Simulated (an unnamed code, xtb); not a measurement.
Pulling on the C1–N2 bond in CH5N (SMILES CN) (multiplicity 1 held, fragments rigid). Energies count from the point at 1.462 Å.
Geometry at that point (charge 0, multiplicity 1):
| atom | x (Å) | y (Å) | z (Å) |
|---|---|---|---|
| C | -0.7001 | 0.0675 | 0.0714 |
| N | 0.7368 | -0.0489 | -0.1749 |
| H | -1.2330 | -0.6314 | -0.5754 |
| H | -1.0303 | 1.0721 | -0.1979 |
| H | -1.0141 | -0.1246 | 1.1067 |
| H | 1.0662 | -0.9784 | 0.0564 |
| H | 1.2540 | 0.5997 | 0.4061 |

R- and RO- levels are restricted; in cc, def2 and unpolarised 6-31G sets they are followed outwards from rest. U- levels take the lowest unrestricted solution at each point, which mixes spins at long bonds. Active spaces are followed from a long bond inwards. Left out are points that failed, MP2 points in a non-variational dive below the minimum, coupled-cluster points behind a sign of a changed root (a jump of the amplitudes, or a one-step jump against full CI or MRCI), small-basis points behind a change of solution, and semi-empirical points at long bonds. Curves can end on different states.

Frozen-core correlation.

Run with the unnamed code with Gaussian orbitals; xtb for the GFN methods. Each number belongs to the level named beside it. The GFN methods have no spin term and hold the electronic entropy of 300 K.

Energies in eV.

```json
[
 {"R (Å)": "1.170", "GFN2-xTB": "2.34", "R-PBE/cc-pVTZ": "2.47", "U-wB97X-V/cc-pVTZ": "2.52", "FIC-MRCISD+Q on CASSCF(2,2)/cc-pVTZ": "2.55"},
 {"R (Å)": "1.316", "GFN2-xTB": "0.39", "R-PBE/cc-pVTZ": "0.47", "U-wB97X-V/cc-pVTZ": "0.47", "FIC-MRCISD+Q on CASSCF(2,2)/cc-pVTZ": "___"},
 {"R (Å)": "1.462", "GFN2-xTB": "0.00", "R-PBE/cc-pVTZ": "0.00", "U-wB97X-V/cc-pVTZ": "0.00", "FIC-MRCISD+Q on CASSCF(2,2)/cc-pVTZ": "0.00"},
 {"R (Å)": "1.609", "GFN2-xTB": "0.34", "R-PBE/cc-pVTZ": "0.24", "U-wB97X-V/cc-pVTZ": "0.29", "FIC-MRCISD+Q on CASSCF(2,2)/cc-pVTZ": "0.27"},
 {"R (Å)": "1.755", "GFN2-xTB": "1.02", "R-PBE/cc-pVTZ": "0.79", "U-wB97X-V/cc-pVTZ": "0.90", "FIC-MRCISD+Q on CASSCF(2,2)/cc-pVTZ": "___"},
 {"R (Å)": "1.974", "GFN2-xTB": "2.21", "R-PBE/cc-pVTZ": "1.77", "U-wB97X-V/cc-pVTZ": "2.02", "FIC-MRCISD+Q on CASSCF(2,2)/cc-pVTZ": "1.87"},
 {"R (Å)": "2.194", "GFN2-xTB": "3.33", "R-PBE/cc-pVTZ": "2.68", "U-wB97X-V/cc-pVTZ": "3.11", "FIC-MRCISD+Q on CASSCF(2,2)/cc-pVTZ": "2.76"},
 {"R (Å)": "2.559", "GFN2-xTB": "4.70", "R-PBE/cc-pVTZ": "3.86", "U-wB97X-V/cc-pVTZ": "4.09", "FIC-MRCISD+Q on CASSCF(2,2)/cc-pVTZ": "3.70"},
 {"R (Å)": "2.925", "GFN2-xTB": "5.48", "R-PBE/cc-pVTZ": "4.63", "U-wB97X-V/cc-pVTZ": "4.33", "FIC-MRCISD+Q on CASSCF(2,2)/cc-pVTZ": "4.05"},
 {"R (Å)": "3.364", "GFN2-xTB": "5.89", "R-PBE/cc-pVTZ": "5.18", "U-wB97X-V/cc-pVTZ": "4.41", "FIC-MRCISD+Q on CASSCF(2,2)/cc-pVTZ": "___"},
 {"R (Å)": "3.949", "GFN2-xTB": "6.02", "R-PBE/cc-pVTZ": "5.55", "U-wB97X-V/cc-pVTZ": "4.44", "FIC-MRCISD+Q on CASSCF(2,2)/cc-pVTZ": "4.20"},
 {"R (Å)": "4.680", "GFN2-xTB": "left out", "R-PBE/cc-pVTZ": "5.75", "U-wB97X-V/cc-pVTZ": "4.45", "FIC-MRCISD+Q on CASSCF(2,2)/cc-pVTZ": "4.21"}
]
```

Task: What belongs in the gaps?

Result: 
- 3.364, FIC-MRCISD+Q on CASSCF(2,2)/cc-pVTZ: 4.17
- 1.755, FIC-MRCISD+Q on CASSCF(2,2)/cc-pVTZ: 0.85
- 1.316, FIC-MRCISD+Q on CASSCF(2,2)/cc-pVTZ: 0.48

Doubts at one or more of the structures used: a restricted determinant that unrestricted orbitals would lower (R-PBE/cc-pVTZ); a spin-contaminated determinant (U-wB97X-V/cc-pVTZ).
